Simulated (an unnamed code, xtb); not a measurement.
Stretching the S1–H2 bond in H2S (SMILES S) (multiplicity 1 held, fragments rigid). Energies count from the point at 1.343 Å.
Geometry at that point (charge 0, multiplicity 1):
```xyz
3

S      0.000     0.103     0.000
H     -0.967    -0.828     0.000
H      0.973    -0.821     0.000
```

| level | energy at R = 4.296 Å (eV) | cost |
|---|---|---|
| GFN2-xTB | 4.275 | - |
| R-HF/cc-pV(D+d)Z | 8.144 | - |
| U-HF/cc-pV(D+d)Z | 2.943 | - |
| R-MP2/cc-pV(D+d)Z | 4.780 | - |
| U-MP2/cc-pV(D+d)Z | 3.823 | - |
| R-SCS-MP2/cc-pV(D+d)Z | 4.139 | - |
| U-SCS-MP2/cc-pV(D+d)Z | 3.855 | - |
| R-CCSD/cc-pV(D+d)Z | 4.356 | - |
| U-CCSD/cc-pV(D+d)Z | 3.851 | - |
| R-CCSD(T)/cc-pV(D+d)Z | 3.572 | - |
| U-CCSD(T)/cc-pV(D+d)Z | 3.883 | - |
| R-CCSDT/cc-pV(D+d)Z | 3.893 | - |
| R-CCSDT(Q)/cc-pV(D+d)Z | 3.875 | - |
| CASSCF(4,3)/cc-pV(D+d)Z | 3.502 | - |
| SC-NEVPT2 on CASSCF(4,3)/cc-pV(D+d)Z | 3.763 | ×1 |
| FIC-NEVPT4(SD) on CASSCF(4,3)/cc-pV(D+d)Z | 3.844 | ×1 |
| FIC-MRCISD on CASSCF(4,3)/cc-pV(D+d)Z | 3.841 | - |
| FIC-MRCISD+Q on CASSCF(4,3)/cc-pV(D+d)Z | 3.870 | ×1 |

The rows run from 2.943 (U-HF/cc-pV(D+d)Z) to 8.144 eV (R-HF/cc-pV(D+d)Z). In cc-pV(D+d)Z the value moves R-HF 8.144, R-MP2 4.780, R-CCSD 4.356, R-CCSD(T) 3.572, a shift of -4.572 from R-HF to R-CCSD(T). With the bond this far stretched, R-CCSD ends too high and R-CCSD(T) falls too low (U-CCSD(T) gives 3.883 eV, FIC-MRCISD+Q 3.870 eV): this is a failure of these methods on a closed-shell reference, and neither value is the bond's true energy.

R- and RO- levels are restricted; in cc, def2 and unpolarised 6-31G sets they are followed outwards from rest. Unrestricted levels (U-) break spin symmetry where that is lower. Active spaces are followed from a long bond inwards. Curves can end on different states.

Frozen-core correlation.

Doubts at one or more of the structures used: a restricted determinant that unrestricted orbitals would lower (R-HF/cc-pV(D+d)Z, R-MP2/cc-pV(D+d)Z, R-SCS-MP2/cc-pV(D+d)Z, R-CCSD/cc-pV(D+d)Z, R-CCSD(T)/cc-pV(D+d)Z, R-CCSDT/cc-pV(D+d)Z, R-CCSDT(Q)/cc-pV(D+d)Z); a spin-contaminated determinant (U-HF/cc-pV(D+d)Z, U-MP2/cc-pV(D+d)Z, U-SCS-MP2/cc-pV(D+d)Z, U-CCSD/cc-pV(D+d)Z, U-CCSD(T)/cc-pV(D+d)Z); other coupled-cluster roots lie near (R-CCSD/cc-pV(D+d)Z, R-CCSD(T)/cc-pV(D+d)Z, R-CCSDT/cc-pV(D+d)Z, R-CCSDT(Q)/cc-pV(D+d)Z); active orbitals that take no part (CASSCF(4,3)/cc-pV(D+d)Z, SC-NEVPT2 on CASSCF(4,3)/cc-pV(D+d)Z, FIC-NEVPT4(SD) on CASSCF(4,3)/cc-pV(D+d)Z, FIC-MRCISD on CASSCF(4,3)/cc-pV(D+d)Z, FIC-MRCISD+Q on CASSCF(4,3)/cc-pV(D+d)Z).

Programs: unnamed code (Gaussian basis) for Hartree–Fock, density functionals and correlated methods; xtb for the GFN methods. Each number belongs to the level named beside it. The GFN methods have no spin term and hold the electronic entropy of 300 K.

Costs are rough ratios of core time to FIC-NEVPT4(SD) on CASSCF(4,3)/cc-pV(D+d)Z (about 1.2 s over the structures, on one shared machine); a dash marks a level with no comparable run of its own.

The unnamed code is a program for electronic structure.
